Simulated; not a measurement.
# Counterpoise correction, worked out

The pair of CO (SMILES [C-]#[O+], atoms 1–2) and CH₃NO (SMILES NC=O, atoms 3–8), both closed shells, in one local arrangement (a lower one may exist), relaxed at PBE0-D4/def2-TZVP:

```csv
atom,x (Å),y (Å),z (Å)
C1,0.5389,-0.1294,-2.8090
O2,-0.1956,-0.4474,-3.5973
N3,-0.0884,0.1606,1.7559
C4,-0.0298,0.0341,0.4142
O5,-0.9453,-0.3331,-0.2835
H6,-0.9448,-0.0604,2.2357
H7,0.7062,0.4711,2.2840
H8,0.9590,0.3046,0.0000
```

Program: an electronic-structure code. Basis: def2-TZVPPD. Cores are frozen in the correlated methods.

MP2 total energies in eV:

| system | geometry | basis functions | energy |
| --- | --- | --- | --- |
| pair | pair | all | -7694.24979 |
| CO | as in the pair | all (partner as ghosts) | -3078.70064 |
| CH₃NO | as in the pair | all (partner as ghosts) | -4615.48481 |
| CO | as in the pair | its own | -3078.69248 |
| CH₃NO | as in the pair | its own | -4615.47855 |
| CO | free (PBE0-D4 minimum) | its own | -3078.69230 |
| CH₃NO | free (PBE0-D4 minimum) | its own | -4615.47759 |

Q: Work out the interaction energy with and without the counterpoise correction, the superposition error, and the binding energy from the relaxed fragments.

A: Without correction: -7694.24979 − (-3078.69248) − (-4615.47855) = -0.07876 eV.
With correction (each fragment in the whole basis): -7694.24979 − (-3078.70064) − (-4615.48481) = -0.06434 eV = -1.48 kcal/mol.
The superposition error is the difference, 0.01442 eV, 18 % of the uncorrected value: each fragment borrows its partner's functions.
Deformation from the free shapes: -0.00018 eV for CO and -0.00096 eV for CH₃NO (a small negative value is possible, since the free shapes are minima of another method).
Binding energy from relaxed fragments: -0.06434 + (-0.00018) + (-0.00096) = -0.06548 eV = -1.51 kcal/mol (electronic, without zero-point energy; negative means bound). For comparison, the corrected interaction energy by CCSD(T) at an estimated basis limit (MP2 extrapolated from triple and quadruple zeta, plus CCSD(T) − MP2 in triple zeta) is -0.075 eV.

T1 diagnostic: at most 0.020.

For scale, one of the runs: CCSD(T)/def2-TZVPPD, 242 basis functions, launched by `dft run in.yaml --threads 4 --pin off --events-out ev --progress --plain --max-ram 9574MiB`. Hardware: 4 CPU threads of an Arm Neoverse V1, shared host. Wall time 2 min; peak host memory 5.1 GiB.
